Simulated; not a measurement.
Cubic perovskite KNbO3 (cubic high-temperature phase) was calculated with r²SCAN (PAW).

Settings: plane-wave cutoff 600 eV, 6×6×6 k mesh, finite displacements, no spin polarisation, scalar-relativistic PAW data made under PBE.

Computed at the level's own relaxed cell.

```xyz
5
Lattice="3.9963 0.0000 0.0000 0.0000 3.9963 0.0000 0.0000 0.0000 3.9963" Properties=species:S:1:pos:R:3 pbc="T T T"
K      0.0000     0.0000     0.0000
Nb     1.9981     1.9981     1.9981
O      1.9981     0.0000     1.9981
O      0.0000     1.9981     1.9981
O      1.9981     1.9981     0.0000
```

Harmonic phonon frequencies (cm⁻¹; i marks an imaginary mode; at Γ without the LO shift):

```csv
q point,frequencies
Γ,221i 221i 221i 0 0 0 192 192 192 257 257 257 488 488 488
```

Imaginary modes appear, so the structure is dynamically unstable at this level.

Note: the relaxation could not lower the start's symmetry, so the cell can be a saddle point above a distorted one; the run finds an imaginary mode (221i cm⁻¹), so the cell is a saddle point at this level.
